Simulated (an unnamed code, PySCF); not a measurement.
B3LYP/6-311+G** against CCSD(T) for O2S. Each level is taken at its own relaxed geometries (PySCF for B3LYP/6-311+G**; the unnamed code for the rest; where no basis is named, def2-TZVP; correlated levels with the program's default frozen cores; DFT functionals carry a dispersion term only where D3 is named; B3LYP without a tag has the VWN-RPA local term).

The structure compared is the lowest at CCSD(T) among those that both levels reach and that pass the checks made (modes over 15 cm⁻¹, clear bonding, no singlet with degenerate open orbitals and, where defined, T1 under 0.022 for singlets or 0.03 for open shells and <S²> within 0.1 of the pure value). Its geometry at CCSD(T):

```xyz
3

O     -1.2374     0.2712    -0.0254
S     -0.0112    -0.4863     0.0187
O      1.2486     0.2151     0.0068
```
Charge 0, spin multiplicity 1.

| quantity | B3LYP/6-311+G** | B3LYP/6-31G* | LDA/6-31G* | r2SCANh | CAM-B3LYP | CCSD(T) | B3LYP/6-311+G** − CCSD(T) |
|---|---|---|---|---|---|---|---|
| mean S–O bond of the singlet (Å) | 1.458 | 1.464 | 1.469 | 1.434 | 1.427 | 1.442 | +0.016 |
| highest mode of the singlet (cm⁻¹) | 1308 | 1338 | 1315 | 1404 | 1430 | 1373 | -66 |
| harmonic zero-point energy of the singlet (kcal/mol) | 4.21 | 4.26 | 4.17 | 4.48 | 4.57 | 4.36 | -0.16 |

Singlets are restricted at B3LYP/6-311+G**, CCSD(T). Singlets are unrestricted at B3LYP/6-31G*, LDA/6-31G*, r2SCANh, CAM-B3LYP. CCSD(T) started from a stationary point reached with r2SCANh/def2-TZVP. Only some starts were tried; other isomers or loose complexes may lie lower. Multiplicity 3 is left out (unconverged or unlike at the two levels, or too high above the lowest end found). Modes are matched by rank, not by symmetry. 

CCSD(T) is a level with limits of its own, so these are differences from it and not errors. Differences are taken before rounding.
CCSD(T): The log notes that the restricted HF determinant, a minimum among restricted ones, is lowered by spin polarisation, as is common in HF with low-lying triplets, stretched bonds or diradicals.
Bonds are judged by distance (1.2 times the sum of covalent radii, 1.32 for bridging hydrogen, 1.5 where pieces are held stiffly; atoms across a flat four-ring of two O, N, S or halogen bridges, and doubly bridged s-block atoms, are not joined).
